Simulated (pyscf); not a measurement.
Structures and frequencies: ωB97X-D3(BJ)/def2-SVP in PySCF.

Estimate the classical barrier height and the reaction energy of F–CH=CH–F (SMILES FC=CF) + F–C:–F (SMILES F[C]F) [singlet] → C₃H₂F₄ (SMILES FC1C(F)C1(F)F) at M06-2X/def2-TZVP. The step runs on the singlet surface, breaks none and forms C–C, C–C; take the separated reactants, with the alkene in its trans form, as zero. The saddle has the alkene's two fluorines cis; the product is the ring with these fluorines trans.

ΔE‡ = 41.4 kJ/mol, ΔE = -187.6 kJ/mol. ωB97M-D3(BJ)/def2-TZVP gives 57.7 kJ/mol and -166.5 kJ/mol. Zero-point energy shifts the barrier by +6.1 kJ/mol. It is a cycloaddition, with an imaginary mode of 478i cm⁻¹. On the product side the descent ends in the ring with these two fluorines cis (no frequency run), 11.0 kJ/mol over the trans ring, the lowest form of this ring found, and 229.1 kJ/mol under the saddle at ωB97X-D3(BJ)/def2-TZVP. F–CH=CH–F lies 46.1 kJ/mol over its isomer H₂C=C(F)–F (electronic energy, ωB97M-D3(BJ)/def2-TZVP). cyclic C₃H₂F₄ (SMILES FC1C(F)C1(F)F) lies 71.1 kJ/mol over its isomer F–CH=C(F)–CH(F)–F (electronic energy, ωB97M-D3(BJ)/def2-TZVP). One saddle was located; it need not be the lowest between these sides. The saddle's closed-shell reference is unstable to symmetry breaking; treat the barrier with care.
